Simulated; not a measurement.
## B–PH–Ga, triplet in cc-pVDZ: errors against UCCSDT(Q)

Geometry: that of the B–PH–Ga, singlet, kept fixed. The singlet lies 1.4 eV lower here.

| atom | x (Å) | y (Å) | z (Å) |
| --- | --- | --- | --- |
| B | 0.0112 | -1.1691 | 2.2601 |
| P | 0.0681 | 0.5223 | 1.4019 |
| Ga | -0.0124 | -0.0561 | -0.9943 |
| H | -1.3572 | 0.3666 | 1.4585 |

Basis cc-pVDZ. Correlated methods freeze the noble-gas cores and the filled d shells of p-block atoms, which leaves 12 electrons in 44 orbitals. Prefix R: restricted or restricted open-shell reference; prefix U: unrestricted. No spin–orbit coupling is included, and no scalar relativity.

Full CI isn't at hand for all of this; UCCSDT(Q) serves as the reference, and is uncertain by about the last step of the cluster series. The frozen core follows each run's orbitals, which can shift R against U totals by a few meV for light atoms and by up to 0.1 eV past Ca.

- UHF ⟨S²⟩: 2.017
- T1 diagnostic (RCCSD): 0.0376
- largest doubles amplitude (RCCSD): 0.043
- T1 diagnostic (UCCSD): 0.0323

```
   level  E − E(RHF) (eV)
     UHF          -0.0682
    UMP2          -5.5533
   UCCSD          -6.6181
UCCSD(T)          -6.9045
```

Problem. Estimate how far UCCSDT(Q) in cc-pVDZ lies from UCCSD(T). The table doesn't fix it; the size of (T) and the diagnostics are the guide.

Solution. UCCSDT(Q) in cc-pVDZ lies 7.6 kJ/mol below UCCSD(T), which is 27 % of the (T) step (-27.6 kJ/mol). T1 is raised, and the rest is a large part of (T). The miss exceeds 1 kcal/mol.

The other levels:

```json
{"level": "UCCSDT", "E − E(UCCSDT(Q)) (kJ/mol)": "2.6", "share of correlation (%)": "99.62", "wall time": "–"}
```

The correlation energy at UCCSDT(Q), counted from RHF, is -6.983 eV. That run took 4.1 min on 1 thread of Arm Neoverse V1, shared host.

Run but not shown, since their state or frozen core can't be matched to the reference's or they repeat it: RHF, RMP2, RCCSD, RCCSD(T), BCCD(T), RCCSDT, RCCSDT(Q).

Times hold each run's SCF and search for its determinant on a shared host, so for small cases they say little of a method's own cost; they ran on 1 thread of Arm Neoverse V1.
